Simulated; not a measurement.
Gas-phase reaction in SMILES: C=O (CH2O) [formaldehyde] → C=O (CH2O) as doublet, charge +1 + e-

Wanted: adiabatic ionisation energy (0 K, with zero-point energies), in eV. Set-up: six Cartesian d functions in 6-31G* and its kin unless marked 5d; non-relativistic; spin-orbit terms left out; dispersion terms only where a functional's name holds one; UHF or UKS for open shells. First-principles rows: single points at B3LYP-D3(BJ) geometries, with unscaled harmonic terms from B3LYP/6-31G* at its own minima.

```json
[
 {"species": "C=O (CH2O)", "coefficient": "-1", "E at B3LYP/6-31G*, Eh": "-114.50034", "E at PBE0/def2-TZVPD, Eh": "-114.41951", "zero-point energy, kcal/mol": "16.83"},
 {"species": "C=O (CH2O) as doublet, charge +1", "coefficient": "+1", "E at B3LYP/6-31G*, Eh": "-114.10638", "E at PBE0/def2-TZVPD, Eh": "-114.02454", "zero-point energy, kcal/mol": "15.26"}
]
```

Measured values: CCCBDB table in ASE; they hold spin-orbit and core effects.  Value to compare with, the measured value: 10.88 eV. 1 Eh = 27.2114 eV and 1 eV = 23.0605 kcal/mol.

Task: Work the quantity out at each level, and compare with the measured value.

Result: 
- B3LYP/6-31G*: the sum of coefficient times E is 0.39396 Eh, or 10.720 eV; the zero-point energies add -0.068. Result: 10.65 eV. Its error against the measured value is -0.23 eV.
- PBE0/def2-TZVPD: the sum of coefficient times E is 0.39497 Eh, or 10.748 eV; the zero-point energies add -0.068. Result: 10.68 eV. Its error against the measured value is -0.20 eV.
